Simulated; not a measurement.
Input file:

```yaml
crystal:
  periodic: [false, false, false]
  atoms:
    - {symbol: Ge, position_ang: [0.030709, 0.062855, 0.503942]}
    - {symbol: B, position_ang: [-0.134165, 0.463006, -1.666201]}
    - {symbol: N, position_ang: [-0.057545, -0.774629, -1.152897]}
    - {symbol: H, position_ang: [0.025564, 1.268608, -2.425536]}
basis:
  gaussian: {orbitals: cc-pVDZ}
magnetization: {spin_polarized: true, initial_magnetization: 2}
hamiltonian: {xc: hf}
output: {orbitals: {seedname: orbitals}}
```

```sh
$ dft run in.yaml --threads 1 --pin off --events-out ev --progress --plain --max-ram 2393MiB
```

Question: One thing in this input was set wrong on purpose, beside settings that are merely unusual. What is the gravest fault, and what does the program do?

Answer: Multiplicity of wrong parity. How the run ends: refused.
```
Error: a molecule whose nuclei and cores have a total charge of 45 cannot have a net charge of 0 together with 2 unpaired electrons
```

Time and hardware: the run behind this (4 atoms in its input) lasted 0.03 s of wall time on one thread of Arm Neoverse V2. The host was shared, and the program was a development build.
